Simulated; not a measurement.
Input (PBE0/STO-3G):

Input:
```yaml
crystal:
  periodic: [false, false, false]
  atoms:
    - {symbol: N, position_ang: [-0.00000000, 0.00000000, 0.00000000]}
    - {symbol: H, position_ang: [0.01428541, 0.96188359, -0.35397200]}
    - {symbol: H, position_ang: [0.83339821, -0.49769460, -0.32934452]}
    - {symbol: H, position_ang: [-0.84032710, -0.47735428, -0.34161902]}
    - {symbol: H, position_ang: [-0.00735652, 0.01316529, 1.02493554]}
basis:
  gaussian:
    orbitals: STO-3G
hamiltonian:
  xc: {name: PBE0}
total_charge: 1
```

End of the output:

```
integrals: 0.00 GiB planned
116 factors; integrals over basis functions are off by at most 5.2e-6 eV
mean field: 0.04 GiB planned
mean field evaluation 1: about -1526.1207 eV, gradient 2.5e1 eV
mean field evaluation 2: about -1526.5830 eV, gradient 2.2e1 eV
mean field evaluation 4: about -1527.7437 eV, gradient 9.7e-2 eV
mean field evaluation 8: about -1527.7249 eV, gradient 5.6e-4 eV
mean field -1527.72486433 eV, -56.1428532351 hartree, gradient 1.3e-6 eV, S^2 0.000000; 0 other end points of the search recorded, 0 dependent functions left out
reference -1527.72487755 eV, -56.1428537208 hartree; 5, 5 occupied and 4, 4 virtual orbitals, 116 factors
Total energy: -1527.72487755 eV, -56.1428537208 hartree
```
